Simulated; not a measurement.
Input (B3LYP-D3(BJ)/def2-TZVP):

Input:
```yaml
crystal:
  periodic: [false, false, false]
  atoms:
    - {symbol: N, position_ang: [-0.00019178, 0.02806202, -0.31964963]}
    - {symbol: O, position_ang: [1.09765687, -0.02347822, 0.13820486]}
    - {symbol: O, position_ang: [-1.09748907, -0.00107604, 0.14148857]}
basis:
  gaussian:
    orbitals: def2-TZVP
hamiltonian:
  xc: b3lyp
  dispersion: d3bj
magnetization: {spin_polarized: true, initial_magnetization: 1}
phonons: {temperatures: {t_min: 298.15, t_max: 298.15, t_step: 100}}
```

Output:

```
Functional definition: B3LYP
integrals: 0.01 GiB planned
457 factors; their error is unknown
mean field: 0.24 GiB planned
mean field evaluation 1: about -5580.5433 eV, gradient 2.9e1 eV
mean field evaluation 2: about -5575.8011 eV, gradient 4.9e1 eV
mean field evaluation 4: about -5582.8583 eV, gradient 9.6e-1 eV
mean field evaluation 8: about -5582.8817 eV, gradient 1.8e-1 eV
mean field evaluation 16: about -5582.8818 eV, gradient 2.9e-5 eV
mean field -5582.88181686 eV, -205.1671225564 hartree, gradient 2.9e-5 eV, S^2 0.753655; 0 other end points of the search recorded, 0 dependent functions left out
the calculation of the forces begins
reference -5582.88197493 eV, -205.1671283653 hartree; 12, 11 occupied and 81, 82 virtual orbitals, 457 factors
these checks for a lower state are left out or cut short: stability, starts, cluster_reference, orbital_swaps, neighbouring_geometries, increment
integrals: 0.01 GiB planned
457 factors; their error is unknown
mean field: 0.24 GiB planned
mean field -5582.88166952 eV, -205.1671171417 hartree, gradient 1.3e-6 eV, S^2 0.753644; 0 other end points of the search recorded, 0 dependent functions left out
the calculation of the forces begins
reference -5582.88182756 eV, -205.1671229495 hartree; 12, 11 occupied and 81, 82 virtual orbitals, 457 factors
these checks for a lower state are left out or cut short: stability, starts, cluster_reference, orbital_swaps, neighbouring_geometries, increment
integrals: 0.01 GiB planned
457 factors; their error is unknown
mean field: 0.24 GiB planned
mean field evaluation 32: about -5582.8817 eV, gradient 1.3e-6 eV
mean field -5582.88167122 eV, -205.1671172041 hartree, gradient 1.3e-6 eV, S^2 0.753667; 0 other end points of the search recorded, 0 dependent functions left out
the calculation of the forces begins
reference -5582.88182932 eV, -205.1671230141 hartree; 12, 11 occupied and 81, 82 virtual orbitals, 457 factors
these checks for a lower state are left out or cut short: stability, starts, cluster_reference, orbital_swaps, neighbouring_geometries, increment
integrals: 0.01 GiB planned
457 factors; their error is unknown
mean field: 0.24 GiB planned
mean field -5582.88176984 eV, -205.1671208283 hartree, gradient 1.6e-6 eV, S^2 0.753645; 0 other end points of the search recorded, 0 dependent functions left out
the calculation of the forces begins
reference -5582.88192788 eV, -205.1671266363 hartree; 12, 11 occupied and 81, 82 virtual orbitals, 457 factors
these checks for a lower state are left out or cut short: stability, starts, cluster_reference, orbital_swaps, neighbouring_geometries, increment
integrals: 0.01 GiB planned
457 factors; their error is unknown
mean field: 0.24 GiB planned
mean field -5582.88177034 eV, -205.1671208466 hartree, gradient 1.8e-6 eV, S^2 0.753665; 0 other end points of the search recorded, 0 dependent functions left out
the calculation of the forces begins
reference -5582.88192843 eV, -205.1671266565 hartree; 12, 11 occupied and 81, 82 virtual orbitals, 457 factors
these checks for a lower state are left out or cut short: stability, starts, cluster_reference, orbital_swaps, neighbouring_geometries, increment
integrals: 0.01 GiB planned
457 factors; their error is unknown
mean field: 0.24 GiB planned
mean field -5582.88172186 eV, -205.1671190650 hartree, gradient 2.8e-6 eV, S^2 0.753666; 0 other end points of the search recorded, 0 dependent functions left out
the calculation of the forces begins
reference -5582.88187994 eV, -205.1671248746 hartree; 12, 11 occupied and 81, 82 virtual orbitals, 457 factors
these checks for a lower state are left out or cut short: stability, starts, cluster_reference, orbital_swaps, neighbouring_geometries, increment
integrals: 0.01 GiB planned
457 factors; their error is unknown
mean field: 0.24 GiB planned
mean field evaluation 64: about -5582.8817 eV, gradient 1.7e-6 eV
mean field -5582.88171202 eV, -205.1671187037 hartree, gradient 1.8e-6 eV, S^2 0.753645; 0 other end points of the search recorded, 0 dependent functions left out
the calculation of the forces begins
reference -5582.88187007 eV, -205.1671245120 hartree; 12, 11 occupied and 81, 82 virtual orbitals, 457 factors
Total energy: -5582.92340090 eV, -205.1686507417 hartree
Atom 0 at    -0.000192     0.028062    -0.319650 Å, force    -0.000000     0.000013    -0.000152 eV/Å
Atom 1 at     1.097657    -0.023478     0.138205 Å, force     0.000661    -0.000013     0.000075 eV/Å
Atom 2 at    -1.097489    -0.001076     0.141489 Å, force    -0.000661     0.000000     0.000077 eV/Å
Dipole moment:    -0.000041     0.005982    -0.068144 e Å
Vibrations: 767.78 1393.78 1697.41 cm⁻¹, zero-point energy 0.239225 eV
```

It need not be the lowest isomer of its formula.
